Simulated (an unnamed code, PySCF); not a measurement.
Molecule: C$_{3}$H$_{6}$O$_{2}$ (charge 0, singlet). SMILES: COC(C)=O
Structure (B3LYP-D3(BJ)/def2-TZVP (unnamed code) minimum search):
```
C
O 1 1.2040
O 1 1.3493 2 123.34
C 3 1.4355 1 115.70 2 0.02
H 4 1.0864 3 105.63 1 -180.00
H 4 1.0894 5 110.63 3 -119.58
H 4 1.0894 5 110.63 6 -120.84
C 1 1.5038 2 125.65 3 179.96
H 8 1.0861 1 109.50 2 0.46
H 8 1.0907 9 110.06 1 -120.98
H 8 1.0908 9 110.01 10 -118.15
```

PBE beside other levels, property by property. Valence correlation only, unless marked. Open shells are spin-unrestricted. No spin-orbit coupling. No relativistic terms. CBS marks a two-point X^-3 extrapolation of the correlation energy; Hartree-Fock from the larger set. [CCSD(T)-MP2]/basis is that difference in the basis named. Rows marked 298 K are enthalpies with B3LYP-D3(BJ) harmonic zero-point and thermal terms from PySCF. Enthalpies of formation rest on the atoms' values in the G2/97 table (older ones for B and Si), with no core term in the frozen-core levels. The coupled-cluster column (unnamed code) is a level with limits of its own: (a) RI-MP2/CBS(aug-cc-pVTZ,aug-cc-pVQZ)+[CCSD(T)-MP2]/aug-cc-pVTZ; (b) RI-MP2/CBS(cc-pVTZ,cc-pVQZ)+[CCSD(T)-MP2]/cc-pVTZ.

| property | wB97X-V/def2-TZVPD (unnamed code) | RPA@PBE/cc-pVQZ (unnamed code) | CCSD(T)/cc-pVTZ (unnamed code) | coupled cluster | measured |
|---|---|---|---|---|---|
| C-C bond dissociation enthalpy, 298 K, to [CH3] (CH3) + CO[C]=O (kcal/mol) | 95.3 | 89.7 | 92.9 | 95.2 (b) | - |
| C-O bond dissociation enthalpy, 298 K, to C[C]=O + C[O] (kcal/mol) | 97.4 | 93.5 | 98.8 | 101.3 (b) | - |
| enthalpy of formation at 298 K by atomisation (kcal/mol) | -98.6 | -35.5 | -69.5 | -97.3 (a) | -98.8 |

Measured values: CRC Handbook, as tabulated in the package chemicals; they hold spin-orbit effects, and any other conformers, which all levels lack, and core correlation, which the frozen-core levels lack. This is an older compilation, not checked against later work.

What does PBE/def2-TZVPD (unnamed code) give for each property, and on which side of the measured value, or else of coupled cluster, does it fall?


- C-C bond dissociation enthalpy, 298 K, to [CH3] (CH3) + CO[C]=O: PBE lies 4.5 kcal/mol below coupled cluster; PBE gives 90.7 kcal/mol.
- C-O bond dissociation enthalpy, 298 K, to C[C]=O + C[O]: PBE lies 7.2 kcal/mol below coupled cluster; PBE gives 94.1 kcal/mol.
- enthalpy of formation at 298 K by atomisation: PBE lies 27.0 kcal/mol below the measured value; PBE gives -125.8 kcal/mol.
